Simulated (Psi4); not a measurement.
**C3H4N2 (SMILES c1c[nH]cn1): CCSD/def2-SVP**

What is the energy change on altering one bond length of C3H4N2 at CCSD/def2-SVP? 

Program for the calculation: Psi4 1.11.

1 further run of the same task is left out (set aside as unsound or not needed). Runs told in other sessions of the task aren't counted.

## 1. Starting point

C3H4N2 has 9 atoms, charge 0, and is taken as a singlet. As SMILES, `c1c[nH]cn1`. The coordinates come from a PBE0-D4/def2-TZVP relaxation.

Bond lengths: C1–C2 1.365 Å, C2–N3 1.369 Å, N3–C4 1.355 Å, C1–N5 1.368 Å, C4–N5 1.307 Å, C1–H6 1.079 Å, C2–H7 1.077 Å, N3–H8 1.004 Å, C4–H9 1.080 Å. Some angles: C1–C2–N3 105.1°, C2–C1–N5 110.6°, C2–N3–C4 107.4°, N3–C4–N5 111.6°, C1–N5–C4 105.4°, C1–C2–H7 132.5°, N3–C2–H7 122.4°, C2–C1–H6 127.8°, N5–C1–H6 121.6°, C2–N3–H8 126.2°.

## 2. The energy at CCSD/def2-SVP

c3h4n2.xyz reads:

```xyz
9
C3H4N2
C      0.001410     1.139060    -0.466270
C      0.708380    -0.004470    -0.704160
N      0.203350    -0.924240     0.174540
C     -0.767960    -0.307830     0.891010
N     -0.915140     0.938890     0.528890
H      0.102920     2.094350    -0.957320
H      1.499340    -0.241150    -1.395890
H      0.499250    -1.879370     0.269450
H     -1.331530    -0.815240     1.659740
```

c3h4n2_ase.py reads:

```python
import numpy as np
from ase.calculators.psi4 import Psi4
from ase.io import read

atoms = read('c3h4n2.xyz')
calc = Psi4(atoms=atoms, method='ccsd', basis='def2-SVP', memory='2200MB', num_threads=1, charge=0, multiplicity=1, label='psi4-calc')
calc.psi4.set_options({'puream': True, 'e_convergence': 1e-09, 'd_convergence': 1e-08, 'scf_type': 'pk', 'num_frozen_docc': 5})
atoms.calc = calc

print(f'energy: {atoms.get_potential_energy():.6f} eV')
```

Started as:

```console
python c3h4n2_ase.py
```

psi4-calc.dat:

```text
[...]
  Running in c1 symmetry.
[...]
  Nuclear repulsion =  164.120452134819942
[...]
  Multiplicity = 1
[...]
  Nalpha       = 18
  Nbeta        = 18
[...]
    Number of basis functions: 90
[...]
   @RHF iter   1:  -224.55206758290868   -1.04365e-01   4.39132e-03 ADIIS/DIIS
[...]
   @RHF iter  13:  -224.64915651786947   -8.81073e-12   8.57643e-09 DIIS
[...]
    Orbital Energies [Eh]
    ---------------------
    Doubly Occupied:
       1A    -15.621770     2A    -15.536340     3A    -11.294917
       4A    -11.261752     5A    -11.240973     6A     -1.336503
       7A     -1.156086     8A     -0.998776     9A     -0.824291
      10A     -0.796813    11A     -0.758246    12A     -0.612366
      13A     -0.604224    14A     -0.602724    15A     -0.571059
      16A     -0.431702    17A     -0.400529    18A     -0.322165
[...]
  @RHF Final Energy:  -224.64915651786947
   => Energetics <=
    Nuclear Repulsion Energy =            164.1204521348199421
    One-Electron Energy =                -628.7967393681792601
    Two-Electron Energy =                 240.0271307154898182
    Total Energy =                       -224.6491565178694714
[...]
 Multipole Moments:
 ------------------------------------------------------------------------------------
     Multipole            Electronic (a.u.)      Nuclear  (a.u.)        Total (a.u.)
 ------------------------------------------------------------------------------------
 L = 1.  Multiply by 2.5417464519 to convert [e a0] to [Debye]
 Dipole X            :         -0.5279327            1.2681028            0.7401700
 Dipole Y            :         -0.0552951           -1.2994176           -1.3547127
 Dipole Z            :          0.5487549           -0.7335674           -0.1848126
 Magnitude           :                                                    1.5547520
[...]
      * MP2 total energy                      = -225.366602806580772
[...]
      * CCSD total energy                     = -225.391248723817824
```

On the terminal:

```text
energy: -6133.208276 eV
```

It took 19 s on 1 thread of Intel Xeon 6975P-C (Granite Rapids), shared host; peak memory 0.61 GiB.

## 3. The distorted shape, same level

c3h4n2.dat reads:

```
memory 2200 mb

molecule m {
  C     -0.235864     1.210060    -0.258763
  C      0.471106     0.066530    -0.496653
  N     -0.033924    -0.853240     0.382047
  C     -1.005234    -0.236830     1.098517
  N     -1.152414     1.009890     0.736397
  H     -0.134354     2.165350    -0.749813
  H      1.499340    -0.241150    -1.395890
  H      0.261976    -1.808370     0.476957
  H     -1.568804    -0.744240     1.867247
  symmetry c1
  no_reorient
  no_com
}

set globals {
  basis           def2-SVP
  puream          true
  e_convergence   1e-09
  d_convergence   1e-08
  scf_type        pk
  num_frozen_docc 5
}

energy("ccsd")
print_variables()
```

Started as:

```console
psi4 -n 1 c3h4n2.dat c3h4n2.out
```

c3h4n2.out:

```text
[...]
  Running in c1 symmetry.
[...]
  Nuclear repulsion =  162.854027649755665
[...]
  Multiplicity = 1
[...]
  Nalpha       = 18
  Nbeta        = 18
[...]
    Number of basis functions: 90
[...]
   @RHF iter   1:  -224.49854520143117   -2.05371e-01   4.52337e-03 DIIS/ADIIS
[...]
   @RHF iter  13:  -224.60373529504923   -5.14433e-12   6.35731e-09 DIIS
[...]
    Orbital Energies [Eh]
    ---------------------
    Doubly Occupied:
       1A    -15.625263     2A    -15.539257     3A    -11.297258
       4A    -11.290577     5A    -11.243875     6A     -1.339476
       7A     -1.158137     8A     -0.994110     9A     -0.825373
      10A     -0.794266    11A     -0.735805    12A     -0.615219
      13A     -0.605513    14A     -0.573455    15A     -0.539772
      16A     -0.432364    17A     -0.402965    18A     -0.324297
[...]
  @RHF Final Energy:  -224.60373529504923
   => Energetics <=
    Nuclear Repulsion Energy =            162.8540276497556647
    One-Electron Energy =                -626.2415593981224902
    Two-Electron Energy =                 238.7837964533175921
    Total Energy =                       -224.6037352950492334
[...]
 Multipole Moments:
 ------------------------------------------------------------------------------------
     Multipole            Electronic (a.u.)      Nuclear  (a.u.)        Total (a.u.)
 ------------------------------------------------------------------------------------
 L = 1.  Multiply by 2.5417464519 to convert [e a0] to [Debye]
 Dipole X            :         25.0287943          -24.3135187            0.7152756
 Dipole Y            :        -14.0254231           12.6738262           -1.3515968
 Dipole Z            :        -19.2214596           19.0601840           -0.1612756
 Magnitude           :                                                    1.5376745
[...]
      * MP2 total energy                      = -225.326759516827735
[...]
      * CCSD total energy                     = -225.352036018737635
[...]
```

It took 20 s on 1 thread of Intel Xeon 6975P-C (Granite Rapids), shared host; peak memory 0.6 GiB.

## 4. Outcome

At CCSD/def2-SVP, 5 core orbitals frozen:

```
                                                         quantity          value
                                        first shape: total energy  -225.39125 Eh
                 first shape: HOMO energy (Hartree–Fock orbitals)       -8.77 eV
                 first shape: LUMO energy (Hartree–Fock orbitals)        4.59 eV
               first shape: HOMO–LUMO gap (Hartree–Fock orbitals)       13.36 eV
         first shape: correlation energy (5 core orbitals frozen)     -742.1 mEh
                                       first shape: T1 diagnostic          0.012
                                    distorted shape: total energy  -225.35204 Eh
             distorted shape: HOMO energy (Hartree–Fock orbitals)       -8.82 eV
             distorted shape: LUMO energy (Hartree–Fock orbitals)        4.18 eV
           distorted shape: HOMO–LUMO gap (Hartree–Fock orbitals)       13.00 eV
     distorted shape: correlation energy (5 core orbitals frozen)     -748.3 mEh
                                   distorted shape: T1 diagnostic          0.013
energy change with the C2–H7 bond stretched from 1.077 to 1.400 Å       1.067 eV
```

In words: With the C2–H7 bond stretched from 1.077 to 1.400 Å the energy rises by 1.07 eV (103 kJ/mol). The first shape isn't relaxed at this level, so the change isn't measured from a minimum.
